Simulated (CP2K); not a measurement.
# UPade/SZV-MOLOPT-SR-GTH (core potential) run of BCl2 (SMILES Cl[B]Cl)

What is the vertical ionisation energy of BCl2 at UPade/SZV-MOLOPT-SR-GTH (core potential)? 

The calculation is run with CP2K 2026.2.

2 further runs of the same task are left out: 2 set aside as unsound or not needed.

## (1) The structure to begin with

BCl2: 3 atoms, total charge 0, spin state doublet. As SMILES, `Cl[B]Cl`. The coordinates come from a PBE0-D4/def2-TZVP relaxation.

Bond lengths: Cl1–B2 1.720 Å, B2–Cl3 1.720 Å. Angles: Cl1–B2–Cl3 125.4°.

## (2) A single-point energy at UPade/SZV-MOLOPT-SR-GTH (core potential)

molecule.xyz

```xyz
3

Cl     0.371500    -1.525600     0.030000
B     -0.463900    -0.050300    -0.256900
Cl     0.081500     1.511100     0.213700
```

calc.inp

```
&GLOBAL
  PROJECT calc
  RUN_TYPE ENERGY
  PRINT_LEVEL MEDIUM
&END GLOBAL

&FORCE_EVAL
  METHOD QUICKSTEP
  &DFT
    BASIS_SET_FILE_NAME BASIS_MOLOPT
    POTENTIAL_FILE_NAME GTH_POTENTIALS
    CHARGE 0
    MULTIPLICITY 2
    SPIN_POLARIZED T
    # Quickstep
    &QS
      METHOD GPW
      EPS_DEFAULT 1.0E-10
    &END QS
    &MGRID
      CUTOFF 400
      REL_CUTOFF 50
      NGRIDS 4
    &END MGRID
    # cluster boundary conditions
    &POISSON
      PERIODIC NONE
      POISSON_SOLVER MULTIPOLE
    &END POISSON
    # self-consistent field
    &SCF
      SCF_GUESS ATOMIC
      EPS_SCF 1.0E-06
      MAX_SCF 40
      &OT ON
        MINIMIZER DIIS
        PRECONDITIONER FULL_ALL
      &END OT
      &OUTER_SCF
        EPS_SCF 1.0E-06
        MAX_SCF 10
      &END OUTER_SCF
    &END SCF
    # exchange and correlation
    &XC
      &XC_FUNCTIONAL PADE
      &END XC_FUNCTIONAL
    &END XC
    # extra output
    &PRINT
      &MOMENTS
        PERIODIC F
        REFERENCE COM
        MAX_MOMENT 1
      &END MOMENTS
      &MO_CUBES
        NLUMO 5
        NHOMO -1
        WRITE_CUBE F
      &END MO_CUBES
      &HIRSHFELD OFF
      &END HIRSHFELD
    &END PRINT
  &END DFT
  # structure
  &SUBSYS
    # vacuum box
    &CELL
      ABC [angstrom] 7.8 10 7.5
      PERIODIC NONE
    &END CELL
    &TOPOLOGY
      COORD_FILE_NAME molecule.xyz
      COORD_FILE_FORMAT XYZ
      &CENTER_COORDINATES
      &END CENTER_COORDINATES
    &END TOPOLOGY
    &KIND Cl
      BASIS_SET SZV-MOLOPT-SR-GTH-q7
      POTENTIAL GTH-PADE-q7
    &END KIND
    &KIND B
      BASIS_SET SZV-MOLOPT-SR-GTH-q3
      POTENTIAL GTH-PADE-q3
    &END KIND
  &END SUBSYS
&END FORCE_EVAL
```

Run with:

```console
$ OMP_NUM_THREADS=1 cp2k.psmp -i calc.inp > calc.out 2>&1
```

Output:

```text
CP2K| version string:                                       CP2K version 2026.2
[...]
 GLOBAL| Method name                                                        CP2K
[...]
 GLOBAL| Run type                                                         ENERGY
[...]
 DFT| Spin unrestricted (spin-polarized) Kohn-Sham calculation               UKS
 DFT| Multiplicity                                                             2
[...]
 DFT| Charge                                                                   0
[...]
 FUNCTIONAL| PADE:
 QS| Method:                                                                 GPW
[...]
 QS| Density cutoff [a.u.]:                                                200.0
[...]
 QS| Relative density cutoff [a.u.]:                                        25.0
[...]
                             - Atoms:                                          3
[...]
                             - Spherical basis functions:                     12
[...]
 Number of electrons:                                                          9
[...]
     1 OT DIIS     0.15E+00    0.4     0.14313702       -32.1202340037 -3.21E+01
[...]
    18 OT DIIS     0.15E+00    0.5     0.00000091       -32.6591594403 -6.84E-11
  *** SCF run converged in    18 steps ***
[...]
  Overlap energy of the core charge distribution:               0.00000067686839
  Self energy of the core charge distribution:                -73.27837720590236
  Core Hamiltonian energy:                                     17.55697721372159
  Hartree energy:                                              29.78520785342347
  Exchange-correlation energy:                                 -6.72296797843424
  Total energy:                                               -32.65915944032313
[...]
                     Mulliken Population Analysis
 #  Atom  Element  Kind  Atomic population (alpha,beta) Net charge  Spin moment
       1     Cl       1         3.545410     3.513937    -0.059347     0.031473
       2     B        2         1.909099     0.972064     0.118838     0.937035
       3     Cl       1         3.545491     3.513999    -0.059490     0.031492
 # Total charge and spin        9.000000     8.000000     0.000000     1.000000
[...]
  Dipole moment [Debye]
    X=  0.5315965E-01 Y=  0.2131966E-02 Z=  0.2961874E-01  Total=      0.0608914
[...]
 HOMO - LUMO gap [eV] :    5.817594
 ENERGY| Total FORCE_EVAL ( QS ) energy [hartree]            -32.659159440323130
[...]
```

Wall time 9 s (1 thread of Arm Neoverse V1, shared host); peak memory 0.54 GiB.

## (3) The singlet cation

calc.inp

```
&FORCE_EVAL
  METHOD QS
  &DFT
    BASIS_SET_FILE_NAME BASIS_MOLOPT
    POTENTIAL_FILE_NAME GTH_POTENTIALS
    CHARGE 1
    # Quickstep
    &QS
      METHOD GPW
      EPS_DEFAULT 1.0E-10
    &END QS
    # plane-wave cutoff in Ry
    &MGRID
      CUTOFF 400
      REL_CUTOFF 50
      NGRIDS 4
    &END MGRID
    # cluster boundary conditions
    &POISSON
      PERIODIC NONE
      POISSON_SOLVER MULTIPOLE
    &END POISSON
    &SCF
      SCF_GUESS ATOMIC
      EPS_SCF 1.0E-06
      MAX_SCF 50
      &OT
        MINIMIZER DIIS
        PRECONDITIONER FULL_SINGLE_INVERSE
      &END OT
      &OUTER_SCF
        EPS_SCF 1.0E-06
        MAX_SCF 10
      &END OUTER_SCF
    &END SCF
    &XC
      &XC_FUNCTIONAL PADE
      &END XC_FUNCTIONAL
    &END XC
    &PRINT
      &MOMENTS
        PERIODIC F
        REFERENCE COM
        MAX_MOMENT 1
      &END MOMENTS
      &MO_CUBES
        NLUMO 5
        NHOMO -1
        WRITE_CUBE F
      &END MO_CUBES
      &HIRSHFELD OFF
      &END HIRSHFELD
    &END PRINT
  &END DFT
  &SUBSYS
    &CELL
      ABC 7.8 10 7.5
      PERIODIC NONE
    &END CELL
    &COORD
      UNIT bohr
      Cl     0.7020333    -2.8829662     0.0566918
      B     -0.8766439    -0.0950532    -0.4854706
      Cl     0.1540127     2.8555651     0.4038345
    &END COORD
    &TOPOLOGY
      &CENTER_COORDINATES
      &END CENTER_COORDINATES
    &END TOPOLOGY
    &KIND Cl
      BASIS_SET SZV-MOLOPT-SR-GTH-q7
      POTENTIAL GTH-PADE-q7
    &END KIND
    &KIND B
      BASIS_SET SZV-MOLOPT-SR-GTH-q3
      POTENTIAL GTH-PADE-q3
    &END KIND
  &END SUBSYS
&END FORCE_EVAL
&GLOBAL
  PROJECT calc
  RUN_TYPE ENERGY
  PRINT_LEVEL MEDIUM
&END GLOBAL
```

Run with:

```console
$ OMP_NUM_THREADS=1 cp2k.psmp -i calc.inp -o calc.out
```

Output:

```text
CP2K| version string:                                       CP2K version 2026.2
[...]
 GLOBAL| Method name                                                        CP2K
[...]
 GLOBAL| Run type                                                         ENERGY
[...]
 DFT| Spin restricted Kohn-Sham (RKS) calculation                            RKS
 DFT| Multiplicity                                                             1
[...]
 DFT| Charge                                                                   1
[...]
 FUNCTIONAL| PADE:
 QS| Method:                                                                 GPW
[...]
 QS| Density cutoff [a.u.]:                                                200.0
[...]
 QS| Relative density cutoff [a.u.]:                                        25.0
[...]
                             - Atoms:                                          3
[...]
                             - Spherical basis functions:                     12
[...]
 Number of electrons:                                                         16
[...]
     1 OT DIIS     0.80E-01    0.2     0.31993724       -31.6976079637 -3.17E+01
[...]
    23 OT DIIS     0.80E-01    0.2     0.00000074       -32.3372987815 -1.42E-11
  *** SCF run converged in    23 steps ***
[...]
  Overlap energy of the core charge distribution:               0.00000067686862
  Self energy of the core charge distribution:                -73.27837720590236
  Core Hamiltonian energy:                                     16.29812621542545
  Hartree energy:                                              30.86258880420999
  Exchange-correlation energy:                                 -6.21963727205948
  Total energy:                                               -32.33729878145778
[...]
                     Mulliken Population Analysis
 #  Atom  Element  Kind  Atomic population                           Net charge
       1     Cl       1          6.735803                              0.264197
       2     B        2          2.528854                              0.471146
       3     Cl       1          6.735343                              0.264657
 # Total charge                             16.000000                  1.000000
[...]
  Dipole moment [Debye]
    X= -0.1539760E+01 Y= -0.9287834E-01 Z= -0.8444354E+00  Total=      1.7585668
[...]
 HOMO - LUMO gap [eV] :    3.122949
 ENERGY| Total FORCE_EVAL ( QS ) energy [hartree]            -32.337298781457775
[...]
```

Run time: 5.4 s. Hardware: 1 thread of Arm Neoverse V1, shared host; peak memory 0.5 GiB.

## (4) What came out

Level: UPade/SZV-MOLOPT-SR-GTH (core potential).

```
                                          quantity         value
                        doublet BCl2: total energy  -32.65916 Eh
                       doublet BCl2: dipole moment        0.06 D
  doublet BCl2: HOMO energy (highest over α and β)      -4.32 eV
   doublet BCl2: LUMO energy (lowest over α and β)      -2.38 eV
                                doublet BCl2: ⟨S²⟩         0.754
                      singlet cation: total energy  -32.33730 Eh
                       singlet cation: HOMO energy     -16.04 eV
                       singlet cation: LUMO energy     -12.92 eV
                     singlet cation: HOMO–LUMO gap       3.12 eV
vertical ionisation energy (to the singlet cation)      8.758 eV
```

**Reading.** Removing an electron at fixed nuclei costs 8.76 eV (202 kcal/mol). Only the singlet of the ionised species was computed; a triplet could lie lower. In a minimal basis such a difference can be off by several eV, whatever the method.
